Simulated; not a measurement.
# Molecular dynamics of C$_{3}$H$_{7}$FN$_{2}$

The input (input.yaml):

```yaml
crystal:
  periodic: [false, false, false]
  atoms:
    - { symbol: C, position_ang: [-0.098304, -1.43093, -1.437887] }
    - { symbol: "N", position_ang: [0.256128, -0.246189, -1.176081] }
    - { symbol: C, position_ang: [-0.205885, 0.217269, 0.238572] }
    - { symbol: C, position_ang: [1.058559, 0.302528, 1.198224] }
    - { symbol: "N", position_ang: [-0.793082, 1.593965, 0.285094] }
    - { symbol: F, position_ang: [-1.155198, -0.659491, 0.68906] }
    - { symbol: H, position_ang: [-0.593554, -2.136611, -0.716104] }
    - { symbol: H, position_ang: [0.128474, -1.821836, -2.475831] }
    - { symbol: H, position_ang: [0.713052, 0.403603, 2.223865] }
    - { symbol: H, position_ang: [1.653216, 1.159982, 0.916319] }
    - { symbol: H, position_ang: [1.756788, -0.516387, 1.106484] }
    - { symbol: H, position_ang: [0.040991, 2.245413, 0.098494] }
    - { symbol: H, position_ang: [-1.413592, 1.755836, -0.564757] }
basis:
  gaussian: { orbitals: STO-3G }
hamiltonian:
  xc: pbe0
md:
  timestep: 0.5
  n_steps: 306
  ensemble: nve
  temperature: 1000.0
  initial_velocities: maxwell_boltzmann
  seed: 814743
scf:
  lower_state_search: "off"
```

Command:

```bash
$ dft run input.yaml --threads 1 --pin off --max-ram 2048MiB --backend cpu --events-out ev --progress --plain --runs-dir out
```

It goes on from the last frame of an earlier run, with new velocities.

Output, in part (step lines, the closing report, with atoms numbered from 0):

```
md step     0: t =     0.00 fs  T =  1000.0 K  F+E_penalty+E_count = -8794.44700818 eV  E_kin = 1.421860 eV  conserved = -8793.02514820 eV  (13 SCF iters)
md step     1: t =     0.50 fs  T =   980.5 K  F+E_penalty+E_count = -8794.41921921 eV  E_kin = 1.394119 eV  conserved = -8793.02509991 eV  (20 SCF iters)
md step     2: t =     1.00 fs  T =   908.6 K  F+E_penalty+E_count = -8794.31507901 eV  E_kin = 1.291928 eV  conserved = -8793.02315073 eV  (20 SCF iters)
md step     3: t =     1.50 fs  T =   806.7 K  F+E_penalty+E_count = -8794.16696134 eV  E_kin = 1.147043 eV  conserved = -8793.01991847 eV  (19 SCF iters)
md step     4: t =     2.00 fs  T =   709.7 K  F+E_penalty+E_count = -8794.02603696 eV  E_kin = 1.009061 eV  conserved = -8793.01697569 eV  (19 SCF iters)
md step     5: t =     2.50 fs  T =   648.3 K  F+E_penalty+E_count = -8793.93784994 eV  E_kin = 0.921776 eV  conserved = -8793.01607365 eV  (20 SCF iters)
md step     6: t =     3.00 fs  T =   632.0 K  F+E_penalty+E_count = -8793.91628152 eV  E_kin = 0.898571 eV  conserved = -8793.01771014 eV  (20 SCF iters)
md step     7: t =     3.50 fs  T =   644.1 K  F+E_penalty+E_count = -8793.93636850 eV  E_kin = 0.915770 eV  conserved = -8793.02059883 eV  (20 SCF iters)
[... lines left out ...]
md step   303: t =   151.50 fs  T =   659.6 K  F+E_penalty+E_count = -8793.96251753 eV  E_kin = 0.937871 eV  conserved = -8793.02464672 eV  (19 SCF iters)
md step   304: t =   152.00 fs  T =   571.1 K  F+E_penalty+E_count = -8793.83414252 eV  E_kin = 0.812041 eV  conserved = -8793.02210117 eV  (19 SCF iters)
md step   305: t =   152.50 fs  T =   461.4 K  F+E_penalty+E_count = -8793.67488494 eV  E_kin = 0.656088 eV  conserved = -8793.01879727 eV  (19 SCF iters)
md step   306: t =   153.00 fs  T =   366.3 K  F+E_penalty+E_count = -8793.53671782 eV  E_kin = 0.520873 eV  conserved = -8793.01584439 eV  (19 SCF iters)
Total energy: -8793.53673678 eV, -323.1565146032 hartree
Atom 0 at    -0.154648    -1.218580    -1.671167 Å, force    -0.896740    -3.409084     1.261031 eV/Å
Atom 1 at     0.341056    -0.200168    -1.068697 Å, force     1.941612     1.620681    -0.967369 eV/Å
Atom 2 at    -0.134792     0.181530     0.323241 Å, force    -2.152610     0.466461     0.888969 eV/Å
Atom 3 at     1.098254     0.196101     1.306392 Å, force     2.861862    -0.521592    -4.335710 eV/Å
Atom 4 at    -0.938321     1.492701     0.018220 Å, force    -1.186703    -2.950877     1.482277 eV/Å
Atom 5 at    -1.141420    -0.634602     0.888270 Å, force     0.704847    -0.162527    -0.729293 eV/Å
Atom 6 at    -0.776295    -1.885924    -0.961395 Å, force     0.221097     0.296829    -1.856308 eV/Å
Atom 7 at     0.180187    -1.648838    -2.705836 Å, force    -0.704387     1.391450     1.961234 eV/Å
Atom 8 at     1.047901     0.866527     2.143974 Å, force    -0.325450     0.571805     0.743327 eV/Å
Atom 9 at     1.968614     0.500405     0.558514 Å, force    -1.752676    -0.320191     2.298938 eV/Å
Atom 10 at     1.367316    -0.856128     1.593055 Å, force    -0.670994     0.916652     0.109241 eV/Å
Atom 11 at    -0.356923     2.287148    -0.138282 Å, force     2.678945     2.245754     0.014364 eV/Å
Atom 12 at    -1.215773     1.289054    -0.958051 Å, force    -0.718803    -0.145360    -0.870700 eV/Å
Dipole moment:     0.241412    -0.110310    -0.156955 e Å
```

The steps, from the saved trajectory:

```
time (fs)  T (K)  potential energy less start (eV)  conserved less start (meV/atom)
      0.0   1000                             0.000                             0.00
      5.0    583                             0.595                             0.19
     10.0    638                             0.515                             0.06
     15.0    769                             0.332                             0.27
     20.0    456                             0.778                             0.36
     25.0    659                             0.490                             0.41
     30.0    608                             0.564                             0.49
     35.0    577                             0.608                             0.50
     40.0    598                             0.578                             0.52
     45.0    473                             0.756                             0.55
     50.0    622                             0.545                             0.53
     55.0    537                             0.664                             0.49
     60.0    478                             0.749                             0.47
     65.0    803                             0.284                             0.36
     70.0    652                             0.499                             0.27
     75.0    621                             0.543                             0.36
     80.0    969                             0.045                             0.04
     85.0    493                             0.724                             0.24
     90.0    633                             0.524                             0.21
     95.0    735                             0.380                             0.27
    100.0    417                             0.835                             0.41
    105.0    517                             0.693                             0.48
    110.0    703                             0.429                             0.47
    115.0    370                             0.904                             0.60
    120.0    671                             0.475                             0.53
    125.0    661                             0.489                             0.50
    130.0    525                             0.683                             0.59
    135.0    662                             0.487                             0.55
    140.0    572                             0.615                             0.47
    145.0    489                             0.732                             0.50
    150.0    615                             0.551                             0.27
```

All steps were run. The conserved energy stayed within 0.77 meV per atom of its start (net change 0.72 meV per atom), so the integration is sound. A run of 0.15 ps of so small a system gives no equilibrium averages. Limits of this set-up: minimal basis.

The same pairs are bonded in the first frame and the last. Pairs count as bonded within 1.25 times the sum of covalent radii (0.12 Å more for H–H).

Last frame:

```xyz
13
Properties=species:S:1:pos:R:3
C -0.155 -1.219 -1.671
N 0.341 -0.200 -1.069
C -0.135 0.181 0.323
C 1.098 0.196 1.306
N -0.938 1.493 0.018
F -1.141 -0.635 0.888
H -0.776 -1.886 -0.961
H 0.180 -1.649 -2.706
H 1.048 0.867 2.144
H 1.969 0.500 0.558
H 1.367 -0.856 1.593
H -0.357 2.287 -0.138
H -1.216 1.289 -0.958
```

The run took 14 min on 1 CPU thread of a shared host.
